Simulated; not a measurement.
**A barrier at the coupled-cluster level**

Start structure (SiH₄SO, singlet), relaxed at PBE0-D4/def2-TZVP:

```csv
atom,x (Å),y (Å),z (Å)
Si1,-0.3030,-0.2259,0.3845
S2,1.6798,-0.6487,-0.2781
O3,-0.9132,1.1721,-0.2229
H4,-0.3798,1.9631,-0.1258
H5,-1.2567,-1.2671,-0.0517
H6,-0.1595,-0.1919,1.8615
H7,1.3324,-0.8017,-1.5676
```

The step: SiH₄SO ([OH][SiH2][SH]) → SiH₂O ([O][SiH2]) + H₂S (still joined by a long Si–S bond); bonds formed: S2–H4; bonds broken: O3–H4; bonds weakened to dative contacts: Si1–S2. Basis: def2-TZVPP and def2-QZVPP; cores frozen in the correlated methods. Extrapolation: Hartree–Fock as exp(−7.88 √X), correlation as X^−2.97. Energies below are by CCSD(T) at an estimated basis limit (MP2 extrapolated from triple and quadruple zeta, plus CCSD(T) − MP2 in triple zeta).

(1) What are the electronic barrier and the energy of the step, from the start structure to the end structure? (An estimate is asked for; the value comes from the calculation.)

No T1 diagnostic of these runs exceeds 0.017.

## Answers

(1) By the calculation: Barrier 227.4 kJ/mol; step energy 211.0 kJ/mol (uphill); reverse barrier, their difference, 16.3 kJ/mol. Barrier and step energy count from the start structure, the reverse barrier from the end structure.

The saddle point: One imaginary mode of 523i cm⁻¹.
```
  pair  start (Å)  saddle (Å)  end (Å)
 S2–H4       3.33        1.42     1.35
Si1–S2       2.13        2.43     2.51
 O3–H4       0.96        1.74     3.04
```

Zero-point energy (harmonic, PBE0-D4): ZPE is 107.8 kJ/mol at the start and 95.0 kJ/mol at the saddle, so the barrier goes from 227.4 to 214.5 kJ/mol.

First-order rate constant out of the start structure at 498 K by transition-state theory, with harmonic vibrational free energies alone and no tunnelling: ΔA‡ = 216.8 kJ/mol, so k = (kB T/h) exp(−ΔA‡/kB T) ≈ 10^-10 s⁻¹ (an order of magnitude at best: rotation, the number of equivalent paths and anharmonicity are left out).

Labels in which every atom is bracketed show which atoms are joined, not bond orders.

For scale, one of the runs: CCSD(T)/def2-TZVPP, 171 basis functions, launched by `dft run in.yaml --threads 2 --pin off --events-out ev --progress --plain --max-ram 4352MiB`. The run took 33 s on 2 CPU threads of an Arm Neoverse V1 (shared host), with 1.4 GiB of host memory at its peak.
